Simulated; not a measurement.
Results of HSE06 form with 50 % exact exchange (PAW) for 1T (CdI2-type) HfS2.

Input file:

Input:
```yaml
crystal:
  lattice:
    - [3.6058128518, 0.0, 0.0]
    - [-1.8029064259, 3.1227255309, 0.0]
    - [0.0, 0.0, 5.7699028229]
  atoms:
    - { symbol: Hf, position: [0.0, 0.0, 0.0] }
    - { symbol: S, position: [0.6666666667, 0.3333333333, 0.7475906561] }
    - { symbol: S, position: [0.3333333333, 0.6666666667, 0.2524093439] }
basis:
  ecutwfc: 460
  ecutrho_ratio: 4
  xc_grid: 2
kpoints:
  mp_grid: { grid: [9, 9, 4] }
  band_path:
    path:
      - [0, 0, 0]
      - [-0.041667, 0.010417, 0.0]
      - [0.0, 0.5, 0.5]
    npoints: 1
hamiltonian:
  xc: { preset: hse06, exx: 0.5 }
  dispersion: none
  pseudopotentials: { kind: paw }
scf:
  occupations: { method: fermi_dirac, width: 0.01 }
  convergence: { dr2_threshold: 0.0000000003 }
output:
  forces: true
  stress: true
  eigenvalues: true
  write_bands: true
```

Output (set-up and result lines):

```
WARN output.stress: scf.exx.energy_threshold = 1e-6 eV is looser than the 3e-8 eV advised for a stress under a hybrid functional (1e-8 eV for each atom of the …
Crystal: 3 atoms, lattice volume = 64.969 Å³
Basis set: ecut = 460 eV, 1461 PW (Γ), exchange–correlation on 54×54×90 points (8 copies of the dense FFT grid, shifted against one another)
Bands: 23, of which v1, the nominal top of the filled ones, is band 19 counted from 1 (18 counted from 0)
Symmetry: 12 space group operations
Space group: P-3m1 (ITA 164), of the structure as read, at distance tolerance 4.0e-5 Å
k-points: 43 of 324
SCF iter   1: F=—  HF=-17530.136572 eV  |F-HF|=—  |Δ(HF+E_count)|=         —  Δρ=2.27e-3  dr2=3.63e-3
SCF iter   2: F=—  HF=-17530.136938 eV  |F-HF|=—  |Δ(HF+E_count)|=   3.66e-4  Δρ=1.50e-3  dr2=4.56e-3
  ...
Crystal: 3 atoms, lattice volume = 64.969 Å³
Initial density: handed on by an earlier stage of this run
Functional: x = pbe(κ = 0.804, μ = 0.2195149727645171) + 0.5 (exact − pbe) at short range (hse, ω = 0.20786987370883472 Å⁻¹), c = pbe(β = 0.06672455060314922)
Crystal: 3 atoms, lattice volume = 64.969 Å³
Crystal: 3 atoms, lattice volume = 64.969 Å³
Crystal: 3 atoms, lattice volume = 64.969 Å³
SCF iter   1: F=—  HF=-17533.831491 eV  |F-HF|=—  |Δ(HF+E_count)|=         —  Δρ=1.45e-6  dr2=6.98e-10
SCF iter   2: F=-17533.831491 eV  HF=-17533.831491 eV  |F-HF|=1.09e-11  |Δ(HF+E_count)|=  1.46e-10  Δρ=2.84e-7  dr2=9.85e-11
SCF 5 converged in 2 iterations: F = -17533.831491 eV  dr2 = 9.85e-11
Free energy (F): -17533.831491 eV
Internal energy: -17533.831491 eV  (E = F + TS)
E sigma→0 (E₀):  -17533.831491 eV
Fermi energy:    9.866028 eV
--- Stress (GPa, compression-positive) ---
        1.438697       0.000000       0.000000
        0.000000       1.438697      -0.000000
        0.000000      -0.000000       0.261180
  P = ⅓ Tr σ = 1.0462 GPa (10.462 kbar)
```

The PAW data were made under PBE.

Note: cell and atoms aren't relaxed at this level (pressure 1.0 GPa). Note: the crystal is layered and the level has no dispersion term, so the stress along c lacks the van der Waals attraction between layers. The layer spacing was held fixed.

It cost very roughly 7 core-minutes of CPU time.
